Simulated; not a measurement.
Rock-salt TiN was calculated with PBE (plane waves, PAW).

Run with plane-wave cutoff 520 eV, 16×16×16 k mesh, Fermi–Dirac smearing 0.1 eV, perturbation theory, no spin polarisation, scalar-relativistic PAW data made under PBE.

The cell has the measured lattice parameters. Conventional cell: a = 4.2350 Å, b = 4.2350 Å, c = 4.2350 Å, α = 90.00°, β = 90.00°, γ = 90.00°.

```xyz
2
Lattice="0.0000 2.1175 2.1175 2.1175 0.0000 2.1175 2.1175 2.1175 0.0000" Properties=species:S:1:pos:R:3 pbc="T T T"
Ti     0.0000     0.0000     0.0000
N      2.1175     2.1175     2.1175
```

Harmonic phonon frequencies (cm⁻¹; i marks an imaginary mode):

```
q point              frequencies
-------  -----------------------
Γ              0 0 0 513 513 513
X        258 258 300 527 527 551
U        233 276 292 532 545 553
L        188 188 272 533 533 593
W        197 284 284 529 529 537
```

No imaginary mode appears at these points.

Note: the cell isn't this level's own, so it is under some stress, which shifts stiffness and frequencies.
